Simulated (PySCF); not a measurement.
Molecule: `OC(F)(F)F`, CHF3O.

Atom-mapped SMILES (the numbers label the heavy atoms): `[OH:1][C:2]([F:3])([F:4])[F:5]`; H(Xn) means a hydrogen on atom n.

Geometry PBE0-D3(BJ)/def2-SVP throughout; GIAO in PySCF 2.14.0 with density-fitted response routines, gas phase, one conformer, non-relativistic; equivalent atoms averaged; functional PBE0.

(1) How do the shifts δ (against H2O, TMS, CFCl3 at the same level) depend on the basis set? (ppm; last column core-seconds on shared hosts with different chips, so compare them loosely)

(2) Which nucleus moves most, in ppm?

(3) Taking the largest basis, pcSseg-2 (194 functions), as the yardstick, rank the others by their worst heavy-atom deviation.

Answers

(1) 
| basis set | functions | O1 | C2 | F3/F4/F5 | H(O1) | core-s |
| --- | --- | --- | --- | --- | --- | --- |
| STO-3G | 26 | 10.3 | 99.0 | -92.3 | -0.35 | 1.5 |
| 6-31G | 47 | 93.7 | 125.5 | -78.5 | 2.51 | 2.8 |
| pcSseg-0 | 47 | 114.1 | 145.0 | -77.2 | 2.54 | 2.4 |
| 6-31G* | 72 | 89.8 | 119.1 | -72.1 | 2.41 | 3.6 |
| def2-SVP | 75 | 104.8 | 122.2 | -56.4 | 2.51 | 3.6 |
| cc-pVDZ | 75 | 104.7 | 121.2 | -69.4 | 2.08 | 3.8 |
| pcSseg-1 | 90 | 117.6 | 127.6 | -70.8 | 3.00 | 6.6 |
| aug-cc-pVDZ | 124 | 107.7 | 124.3 | -62.6 | 3.00 | 6.3 |
| 6-311+G(2d,p) | 141 | 112.0 | 126.4 | -67.6 | 2.74 | 7.5 |
| def2-TZVP | 161 | 114.7 | 129.9 | -65.2 | 2.72 | 9.3 |
| cc-pVTZ | 164 | 114.7 | 128.9 | -65.6 | 2.86 | 11 |
| IGLO-III | 185 | 114.7 | 131.0 | -65.8 | 3.01 | 11 |
| pcSseg-2 | 194 | 114.1 | 132.4 | -67.0 | 3.14 | 9.8 |

(2) O1 (alcohol oxygen): from 10.3 ppm with STO-3G to 117.6 ppm with pcSseg-1. The smallest spread is 3.49 ppm, at H(O1). Proton shifts span only some 12 ppm, so a few tenths of a ppm matter as much there as several ppm in carbon.

(3) IGLO-III 1.4 ppm (185 functions), def2-TZVP 2.4 ppm (161 functions), cc-pVTZ 3.4 ppm (164 functions), pcSseg-1 4.8 ppm (90 functions), 6-311+G(2d,p) 6.0 ppm (141 functions), aug-cc-pVDZ 8.1 ppm (124 functions), def2-SVP 10.6 ppm (75 functions), cc-pVDZ 11.1 ppm (75 functions), pcSseg-0 12.6 ppm (47 functions), 6-31G 20.4 ppm (47 functions), 6-31G* 24.3 ppm (72 functions), STO-3G 103.8 ppm (26 functions).

A small basis that lands close on one nucleus may do so by chance; judge by the trend and by all nuclei.

Hardware for the timed runs behind this: one thread of Arm Neoverse N1 or Arm Neoverse V1. The machines were shared with other jobs.
